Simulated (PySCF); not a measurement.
# [C2H4]+ (SMILES [CH2][CH2+]) at 5 levels

We compute a comparison of 5 runs (U-wB97X-V/STO-3G, UB2PLYP/STO-3G, UM06-2X/STO-3G, NEVPT2(3,3)/STO-3G, ROCCSD(T)/STO-3G) of [C2H4]+. 

The calculation is run with PySCF 2.14.0.

2 further runs of the same task are left out: 2 set aside as unsound or not needed.

### 1 The structure to begin with

[C2H4]+: 6 atoms, total charge +1, spin state doublet. As SMILES, `[CH2][CH2+]`. The C2–H5 distance was set to 1.317 Å, away from the relaxed value.

Bond lengths: C1–C2 1.307 Å, C1–H3 1.097 Å, C1–H4 1.098 Å, C2–H6 1.097 Å. Angles: C1–C2–H6 125.1°, C2–C1–H3 125.1°, C2–C1–H4 125.0°, H3–C1–H4 109.9°. A long bond or contact: C2–H5 1.317 Å.

### 2 The energy at U-wB97X-V/STO-3G (run 1)

Input file calc.py:

```python
from pyscf import gto, dft

mol = gto.M(
    atom='''
C     -0.515512    -1.410885     0.171315
C      0.094473     0.972098     0.393963
H     -2.200977    -2.291403     0.996558
H      0.585915    -2.827896    -0.868450
H      1.353781     2.288213    -1.300793
H     -0.367187     2.173000     2.019845
''',
    charge=1,
    verbose=3,
    unit='bohr',
    basis='sto-3g',
    spin=1,
    max_memory=1860,
)

ks = dft.UKS(mol, xc='wb97x-v')
ks.nlcgrids.level = 1
ks.conv_tol = 1e-10
ks.grids.level = 5
ks.kernel()
if not ks.converged:
    ks = ks.newton().run(ks.mo_coeff, ks.mo_occ)

energy = ks.e_tot
print(f'total energy: {energy:.8f} hartree')
```

Command:

```console
OMP_NUM_THREADS=1 python calc.py
```

Log:

```text
converged SCF energy = -77.2303900655452  <S^2> = 0.75403922  2S+1 = 2.0040351
total energy: -77.23039007 hartree
```

It took 22 s on 1 thread of Arm Neoverse V1, shared host; peak memory 0.18 GiB.

### 3 The energy at UB2PLYP/STO-3G (run 2)

Input file job.py:

```python
from pyscf import gto, dft, mp

molecule = gto.M(
    atom='''
C     -0.272797    -0.746608     0.090656
C      0.049993     0.514412     0.208476
H     -1.164707    -1.212558     0.527356
H      0.310053    -1.496458    -0.459564
H      0.716390     1.210870    -0.688350
H     -0.194307     1.149902     1.068856
''',
    spin=1,
    verbose=4,
    charge=1,
    basis='sto-3g',
    max_memory=1860,
)

mf = dft.UKS(molecule)
mf.xc = '0.53*HF + 0.47*B88, 0.73*LYP'
mf.grids.level = 5
mf.conv_tol = 1e-10
mf.kernel()
if not mf.converged:
    mf = mf.newton().run(mf.mo_coeff, mf.mo_occ)

pt = mp.MP2(mf, frozen=2).run()
energy = mf.e_tot + 0.27 * pt.e_corr
print('PT2 part  %.8f' % (0.27 * pt.e_corr))
print(f'total energy: {energy:.8f} hartree')
```

Command:

```console
OMP_NUM_THREADS=1 python job.py
```

Log:

```text
PySCF version 2.14.0

[... 102 lines left out ...]
converged SCF energy = -77.0779777040511  <S^2> = 0.75678875  2S+1 = 2.0067773
[... 1 line left out ...]
******** <class 'pyscf.mp.ump2.UMP2'> ********
nocc = (np.int64(6), np.int64(5)), nmo = (12, 12)
frozen orbitals 2
E(UMP2) = -77.1984600907203  E_corr = -0.12048238666925
E(SCS-UMP2) = -77.2085575143939  E_corr = -0.130579810342809
E_corr(same-spin) = -0.0161527542234133
E_corr(oppo-spin) = -0.104329632445837
PT2 part  -0.03253024
total energy: -77.11050795 hartree
```

It took 3.9 s on 1 thread of Arm Neoverse V1, shared host; peak memory 0.19 GiB.

### 4 A single-point energy at UM06-2X/STO-3G (run 3)

Input file job.py:

```python
from pyscf import gto, dft

mol = gto.Mole()
mol.atom = '''
C     -0.515512    -1.410885     0.171315
C      0.094473     0.972098     0.393963
H     -2.200977    -2.291403     0.996558
H      0.585915    -2.827896    -0.868450
H      1.353781     2.288213    -1.300793
H     -0.367187     2.173000     2.019845
'''
mol.unit = 'bohr'
mol.spin = 1
mol.basis = 'sto-3g'
mol.verbose = 4
mol.charge = 1
mol.max_memory = 1860
mol.build()

mf = dft.UKS(mol, xc='m06-2x')
mf.conv_tol = 1e-10
mf.grids.level = 5
mf.kernel()
if not mf.converged:
    mf = mf.newton().run(mf.mo_coeff, mf.mo_occ)

energy = mf.e_tot
print('Final energy', energy)
```

Command:

```console
OMP_NUM_THREADS=1 python job.py
```

Log:

```text
PySCF version 2.14.0

[... 101 lines left out ...]
converged SCF energy = -77.2316254732367  <S^2> = 0.7540506  2S+1 = 2.0040465
Final energy -77.23162547323673
```

Run time: 5.7 s. Hardware: 1 thread of Arm Neoverse V1, shared host; peak memory 0.2 GiB.

Run 4 isn't shown in full; the table further down has it.

### 5 The energy at ROCCSD(T)/STO-3G (run 5)

Input file run.py:

```python
from pyscf import gto, scf, cc

mol = gto.M(
    atom=[
    ('C', (-0.272797, -0.746608, 0.090656)),
    ('C', (0.049993, 0.514412, 0.208476)),
    ('H', (-1.164707, -1.212558, 0.527356)),
    ('H', (0.310053, -1.496458, -0.459564)),
    ('H', (0.716390, 1.210870, -0.688350)),
    ('H', (-0.194307, 1.149902, 1.068856)),
],
    verbose=3,
    charge=1,
    basis='sto-3g',
    max_memory=1860,
    spin=1,
)

mf = scf.ROHF(mol)
mf.conv_tol = 1e-10
mf.kernel()
if not mf.converged:
    mf = mf.newton().run(mf.mo_coeff, mf.mo_occ)

mycc = cc.CCSD(mf, frozen=2)
mycc.kernel()
e_t = mycc.ccsd_t()
etot = mycc.e_tot + e_t
print(f'total energy: {etot:.8f} hartree')
```

Command:

```console
OMP_NUM_THREADS=1 python run.py
```

Log:

```text
converged SCF energy = -76.7471230599553

WARN: RCCSD method does not support ROHF method. ROHF object is converted to UHF object and UCCSD method is called.

E(UCCSD) = -76.87731238458103  E_corr = -0.1301893246257698
UCCSD(T) correction = -0.00146824075571397
total energy: -76.87878063 hartree
```

Wall time 0.9 s (1 thread of Arm Neoverse V1, shared host); peak memory 0.12 GiB.

### 6 All runs side by side

```
run               level  nlc grid  frozen core orbitals  energy (Eh)  HOMO energy (eV)  LUMO energy (eV)   ⟨S²⟩  wall time
  1    U-wB97X-V/STO-3G         1                     –   -77.230390            -18.54             -9.50  0.754       22 s
  2      UB2PLYP/STO-3G         –                     2   -77.110508            -17.29             -9.84  0.757      3.9 s
  3      UM06-2X/STO-3G         –                     –   -77.231625            -17.25            -10.56  0.754      5.7 s
  4  NEVPT2(3,3)/STO-3G         –                     –   -76.850785                 –                 –      –      0.9 s
  5    ROCCSD(T)/STO-3G         –                     2   -76.878781                 –                 –  0.750      0.9 s
```

### 7 Outcome

| quantity | value |
| --- | --- |
| run 5: total energy | -76.87878 Eh |
| run 5: correlation energy (2 core orbitals frozen) | -131.7 mEh |
| run 5: (T) correction | -1.47 mEh |
| run 5: ⟨S²⟩ of the reference determinant | 0.750 |
| run 5: T1 diagnostic | 0.027 |

Totals of different functionals can't be ranked against each other. In runs 1, 2, 3, 4, 5 the basis is minimal, so the values are rough. All runs together took 33 s, the longest 22 s.
